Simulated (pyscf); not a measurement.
orthosilicic acid (HO–Si(OH)(OH)–OH) + hydrogen fluoride (HF) -> water (H₂O) + HO–Si(OH)(OH)–F, a four-centre exchange (singlet surface; O–Si, F–H broken, H–O, F–Si formed). Structures and frequencies: ωB97X-D3(BJ)/def2-SVP in PySCF. Energies in kcal/mol from the separated reactants.

Small-basis levels: PySCF, no dispersion term, spherical d functions. AM1 to PM7: differences of heats of formation from MOPAC, which are fitted to 298 K values and so differ in kind from electronic energies by zero-point and thermal terms. GFN2-xTB: tblite. Cost: rough CPU time at the saddle relative to B3LYP/6-31G*, from one job on a shared machine.

```csv
level,barrier,reaction energy,cost
MP2/6-31G*,5.6,-13.6,–
SVWN5/6-31G*,-16.5,-13.4,1
B3LYP/STO-3G,-22.1,-8.9,0.5
B3LYP/3-21G,-21.6,-12.2,0.7
B3LYP/6-311+G**,15.4,-8.0,2
B3LYP/def2-SVP,3.7,-10.8,1
GFN2-xTB,14.1,-14.4,–
PM3,43.3,-6.9,–
PM7,41.4,-20.8,–
ωB97M-D3(BJ)/def2-TZVP,11.7,-9.2,–
```

Against the last row the barrier runs from -33.8 (B3LYP/STO-3G) to +31.6 kcal/mol (PM3). At SVWN5/6-31G*, B3LYP/STO-3G, B3LYP/3-21G this geometry lies under both the separated reactants and the separated products, so the entry may be no barrier of that level: it is a single point on another level's saddle. ωB97M-D3(BJ)/def2-TZVP has limits of its own. On the reactant side the descent ends in a bound adduct (not fully relaxed), 10.9 kcal/mol under the separated species and 23.1 kcal/mol under the saddle at ωB97X-D3(BJ)/def2-TZVP. On the product side the descent ends in a bound adduct (not fully relaxed), 9.3 kcal/mol under the separated species and 30.4 kcal/mol under the saddle at ωB97X-D3(BJ)/def2-TZVP. This is the saddle that the search found; another between the same sides may lie lower.
